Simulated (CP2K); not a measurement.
# C2H6B (SMILES [CH2]BC) at PM3

What is the vertical electron affinity of C2H6B at PM3? 

Program for the calculation: CP2K 2026.2.

2 further runs of the same task are left out: 1 that didn't finish, 1 set aside as unsound or not needed.

## (1) The molecule

C2H6B: 9 atoms, total charge 0, spin state doublet. SMILES: `[CH2]BC`. Geometry: relaxed at PBE0-D4/def2-TZVP. This is one conformer, not always the lowest.

Bond lengths: C1–B2 1.531 Å, B2–C3 1.561 Å, C1–H4 1.088 Å, C1–H5 1.087 Å, B2–H6 1.202 Å, C3–H7 1.092 Å, C3–H8 1.097 Å, C3–H9 1.097 Å. Some angles: C1–B2–C3 122.9°, C1–B2–H6 118.3°, C3–B2–H6 118.8°, B2–C1–H4 122.7°, B2–C1–H5 123.3°, B2–C3–H7 115.2°, B2–C3–H8 109.8°, B2–C3–H9 110.0°, H4–C1–H5 113.9°, H7–C3–H8 108.4°.

## (2) The energy at PM3

Input file gas.inp:

```
&GLOBAL
 PROJECT gas
 RUN_TYPE ENERGY
 PRINT_LEVEL MEDIUM
&END

&FORCE_EVAL
 METHOD QS
 &DFT
  MULTIPLICITY 2
  UNRESTRICTED_KOHN_SHAM T
  &QS
   METHOD PM3
   EPS_DEFAULT 1.0E-10
   &SE
    &COULOMB
     CUTOFF [angstrom] 50
     RC_RANGE [angstrom] 0
    &END
    &EXCHANGE
     CUTOFF [angstrom] 50
     RC_RANGE [angstrom] 0
    &END
   &END
  &END
  &POISSON
   PERIODIC NONE
   POISSON_SOLVER ANALYTIC
  &END
  &SCF
   SCF_GUESS ATOMIC
   EPS_SCF 1.0E-07
   MAX_SCF 40
   &OT
    MINIMIZER DIIS
    PRECONDITIONER FULL_SINGLE_INVERSE
   &END
   &OUTER_SCF
    EPS_SCF 1.0E-07
    MAX_SCF 5
   &END
  &END
  &PRINT
   &MOMENTS
    PERIODIC F
    REFERENCE COM
    MAX_MOMENT 1
   &END
   &MO_CUBES
    NLUMO 1
    NHOMO -1
    WRITE_CUBE F
   &END
   &HIRSHFELD OFF
   &END
  &END
 &END
 &SUBSYS
  &CELL
   ABC 15 15.4 15.2
   PERIODIC NONE
  &END
  &COORD
   UNIT bohr
   C     -1.5875589     1.4046334    -1.9341347
   B      0.3624495     1.0219639     0.1683746
   C      0.9921062    -1.6253534     1.3073125
   H     -2.6580888    -0.1481545    -2.7548427
   H     -2.0305107     3.2406913    -2.7412367
   H      1.4533884     2.8470614     0.9694295
   H     -0.0689750    -3.2036527     0.5055017
   H      3.0161919    -2.0204952     1.0892381
   H      0.6882383    -1.6047554     3.3582323
  &END
  &TOPOLOGY
   &CENTER_COORDINATES
   &END
  &END
 &END
&END
```

Command:

```sh
$ OMP_NUM_THREADS=1 cp2k.psmp -i gas.inp -o gas.out
```

What it wrote:

```text
CP2K| version string:                                       CP2K version 2026.2
[...]
 GLOBAL| Method name                                                        CP2K
[...]
 GLOBAL| Run type                                                         ENERGY
[...]
                             - Atoms:                                          9
[...]
                             - Spherical basis functions:                     18
[...]
 Number of electrons:                                                          9
[...]
     1 OT DIIS     0.80E-01    0.0     0.17507184       -11.0599201663 -1.11E+01
[...]
    30 OT DIIS     0.80E-01    0.0     0.00000010       -14.1993551360 -2.76E-12
  *** SCF run converged in    30 steps ***
  Core-core repulsion energy [eV]:                            758.93034600701992
  Core Hamiltonian energy [eV]:                              -559.24575427520551
  Two-electron integral energy [eV]:                        -1172.13738970533882
  Electronic energy [eV]:                                   -1145.31444912787492
  Total energy [eV]:                                         -386.38410312085512
  Atomic reference energy [eV]:                               387.27122213216859
  Heat of formation [kcal/mol]:                                20.45745201382168
[...]
 SE_DIPOLE| Moment [Debye]          0.15586647       0.25498391       0.11807854
 SE_DIPOLE| Derivative [a.u.]       0.00000000       0.00000000       0.00000000
 *** WARNING in qs_scf_post_se.F:140 :: Printing of MO cube files not ***
 *** implemented for Semi-Empirical method.                           ***
 ENERGY| Total FORCE_EVAL ( QS ) energy [hartree]            -14.199355135985115
[...]
```

It took 0.93 s on 1 thread of Arm Neoverse V2, shared host.

## (3) The singlet anion, same level

Input file run.inp:

```
&GLOBAL
  PROJECT_NAME run
  RUN_TYPE ENERGY
  PRINT_LEVEL MEDIUM
&END GLOBAL

&FORCE_EVAL
  METHOD QS
  &DFT
    CHARGE -1
    &QS
      METHOD PM3
      EPS_DEFAULT 1.0E-10
      &SE
        &COULOMB
          CUTOFF [angstrom] 50
          RC_RANGE [angstrom] 0
        &END COULOMB
        &EXCHANGE
          CUTOFF [angstrom] 50
          RC_RANGE [angstrom] 0
        &END EXCHANGE
      &END SE
    &END QS
    &POISSON
      PERIODIC NONE
      POISSON_SOLVER ANALYTIC
    &END POISSON
    &SCF
      SCF_GUESS ATOMIC
      EPS_SCF 1.0E-07
      MAX_SCF 40
      &OT
        MINIMIZER DIIS
        PRECONDITIONER FULL_SINGLE_INVERSE
      &END OT
      &OUTER_SCF
        EPS_SCF 1.0E-07
        MAX_SCF 5
      &END OUTER_SCF
    &END SCF
    &PRINT
      &MOMENTS
        PERIODIC F
        REFERENCE COM
        MAX_MOMENT 1
      &END MOMENTS
      &MO_CUBES
        NLUMO 1
        NHOMO -1
        WRITE_CUBE F
      &END MO_CUBES
      &HIRSHFELD OFF
      &END HIRSHFELD
    &END PRINT
  &END DFT
  &SUBSYS
    &CELL
      ABC 15 15.4 15.2
      PERIODIC NONE
    &END CELL
    &COORD
      UNIT bohr
      C     -1.5875589     1.4046334    -1.9341347
      B      0.3624495     1.0219639     0.1683746
      C      0.9921062    -1.6253534     1.3073125
      H     -2.6580888    -0.1481545    -2.7548427
      H     -2.0305107     3.2406913    -2.7412367
      H      1.4533884     2.8470614     0.9694295
      H     -0.0689750    -3.2036527     0.5055017
      H      3.0161919    -2.0204952     1.0892381
      H      0.6882383    -1.6047554     3.3582323
    &END COORD
    &TOPOLOGY
      &CENTER_COORDINATES
      &END CENTER_COORDINATES
    &END TOPOLOGY
  &END SUBSYS
&END FORCE_EVAL
```

Command:

```sh
$ OMP_NUM_THREADS=1 cp2k.psmp run.inp > run.out
```

What it wrote:

```text
CP2K| version string:                                       CP2K version 2026.2
[...]
 GLOBAL| Method name                                                        CP2K
[...]
 GLOBAL| Run type                                                         ENERGY
[...]
                             - Atoms:                                          9
[...]
                             - Spherical basis functions:                     18
[...]
 Number of electrons:                                                         18
[...]
     1 OT DIIS     0.80E-01    0.0     0.32545144       -11.1968098520 -1.12E+01
[...]
    16 OT DIIS     0.80E-01    0.0     0.00000007       -14.2264545814 -3.27E-13
  *** SCF run converged in    16 steps ***
  Core-core repulsion energy [eV]:                            758.93034600701992
  Core Hamiltonian energy [eV]:                              -581.54789511650358
  Two-electron integral energy [eV]:                        -1129.00793484360383
  Electronic energy [eV]:                                   -1146.05186253830561
  Total energy [eV]:                                         -387.12151653128552
  Atomic reference energy [eV]:                               387.27122213216859
  Heat of formation [kcal/mol]:                                 3.45229344339127
[...]
 SE_DIPOLE| Moment [Debye]         -0.13134675       2.19270523      -0.53617688
 SE_DIPOLE| Derivative [a.u.]       0.00000000       0.00000000       0.00000000
 *** WARNING in qs_scf_post_se.F:140 :: Printing of MO cube files not ***
 *** implemented for Semi-Empirical method.                           ***
 ENERGY| Total FORCE_EVAL ( QS ) energy [hartree]            -14.226454581361274
[...]
```

Run time: 0.5 s. Hardware: 1 thread of Arm Neoverse V2, shared host.

## (4) Summary of results

At PM3:

| quantity | value |
| --- | --- |
| doublet C2H6B: total energy | -14.19936 Eh |
| doublet C2H6B: dipole moment | 0.32 D |
| doublet C2H6B: heat of formation | 20.5 kcal/mol |
| singlet anion: total energy | -14.22645 Eh |
| singlet anion: heat of formation | 3.5 kcal/mol |
| vertical electron affinity (to the singlet anion) | 0.737 eV |

In words: At fixed nuclei the extra electron is bound by 0.74 eV (17.0 kcal/mol). A minimal valence basis can't be trusted even for the sign of an electron affinity.
